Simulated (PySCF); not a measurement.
Open-shell species derived from `C=C1C=CC=C1`. All by UKS B3LYP (pcH-1 on C H) in PySCF, non-relativistic with spin–orbit coupling as a perturbation, on GFN2-xTB geometries; isolated species, one conformer each; SCF stability not tested. Couplings are magnitudes for isotopes of over 50 % abundance, averaged over nuclei equivalent by connectivity (but not across a short bond from an atom whose three angles sum to over 350°); populations are Mulliken's. A GFN2-xTB geometry isn't a minimum of the functional, and hyperfine couplings can be far from their values at a DFT geometry, by a factor of two or more for some ions and for spin on atoms past the first row.

```
                                        species                change   ⟨S²⟩      g1      g2      g3         largest spin population on                                                          largest couplings
                                 [CH]=C1C=CC=C1  H removed from sp2 C  0.765  2.0016  2.0021  2.0028    carbon bonded to C and H (1.08)    1 × 1H 37 MHz, 1 × 1H 14 MHz, 1 × 1H 6 MHz, 1 × 1H 5 MHz, and 1 smaller
                                  C=C1C=[C]C=C1  H removed from sp2 C  0.764  2.0016  2.0021  2.0027        carbon bonded to 2 C (1.03)  1 × 1H 37 MHz, 1 × 1H 14 MHz, 1 × 1H 12 MHz, 1 × 1H 12 MHz, and 1 smaller
[CH2+][C]1C=CC=C1 (charge +1 and doublet state)      electron removed  0.762  2.0022  2.0023  2.0030  carbon bonded to 2 C and H (0.51)                                                2 × 1H 35 MHz, 2 × 1H 9 MHz
```

Problem. Predict the same entries for `C=C1[C]=CC=C1` [radical] (H removed from sp2 C).

Solution. ⟨S²⟩: 0.767; g1: 2.0016; g2: 2.0021; g3: 2.0028; largest spin population on: carbon bonded to 2 C (1.05); largest couplings: 1 × 1H 38 MHz, 1 × 1H 13 MHz, 1 × 1H 12 MHz, 1 × 1H 3 MHz. The Mulliken spin populations are largest on C3 (+1.05), C4 (-0.13) and C5 (+0.09). C3 is the only atom above +0.15. (Numbering: [CH2:1]=[C:2]1[C:3]=[CH:4][CH:5]=[CH:6]1 (hydrogens: H7, H8 on C1; H9 on C4; H10 on C5; H11 on C6).)

Problem. How many first-order lines does each doublet give under fast tumbling, over what width, and where is its centre at 9.5 GHz?

Solution. 
| species | lines | width (mT) | centre (mT) |
| --- | --- | --- | --- |
| C=C1[C]=CC=C1 | 16 | 2.4 | 339.01 |
| [CH]=C1C=CC=C1 | 32 | 2.3 | 339.01 |
| C=C1C=[C]C=C1 | 32 | 2.8 | 339.01 |
| [CH2+][C]1C=CC=C1 (charge +1 and doublet state) | 9 | 3.1 | 338.95 |

Splittings under 0.05 mT aren't counted.

The drawing needn't show where the spin sits: the atom drawn as the radical centre holds a spin population of -0.08 in [CH2+][C]1C=CC=C1 (charge +1 and doublet state).

Timing: 4 timed runs behind this (inputs of 11 to 12 atoms) needed 26 to 45 s of wall time each, on one thread of AMD EPYC or Arm Neoverse V1. The hosts were shared, so the times are rough.
